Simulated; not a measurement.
Reaction: NH2 (SMILES [NH2], doublet) → NH2- (SMILES [NH2-]) (an electron is taken up)
Each species at its own B3LYP-D3(BJ)/def2-TZVP minimum.

Total energies in hartree. UHF or UKS for unpaired electrons; spin-orbit terms are left out. Cores are frozen in correlated methods. No relativity.

```tsv
species	HF/aug-cc-pVTZ	CCSD(T)/aug-cc-pVTZ	HF/aug-cc-pVQZ	CCSD(T)/aug-cc-pVQZ	CCSDT(Q)/aug-cc-pVTZ
1: NH2 (SMILES [NH2], doublet)	-55.58783	-55.79984	-55.59116	-55.81307	-55.80052
2: NH2- (SMILES [NH2-])	-55.54792	-55.82425	-55.55129	-55.83913	-55.82513
```

**Question.** Work out the adiabatic electron affinity (0 K, harmonic B3LYP-D3(BJ) zero-point energies), positive where energy is released in eV: take Hartree-Fock from aug-cc-pVQZ, extrapolate the CCSD(T) correlation energy as X^-3 (X = 3, 4), and add CCSDT(Q) - CCSD(T) in aug-cc-pVTZ. The further terms named in the bracket sum to +0.00074 hartree. 1 hartree = 27.211 eV.

**Answer.** 
Species 1: correlation (64·(-0.22191) - 27·(-0.21201))/37 = -0.22913; step -0.00068; E1 = -55.59116 + (-0.22913) + (-0.00068) = -55.82097
Species 2: correlation (64·(-0.28784) - 27·(-0.27633))/37 = -0.29624; step -0.00088; E2 = -55.55129 + (-0.29624) + (-0.00088) = -55.84841
+1·E1 -1·E2 +0.00074 = 0.02818 hartree = 0.77 eV.
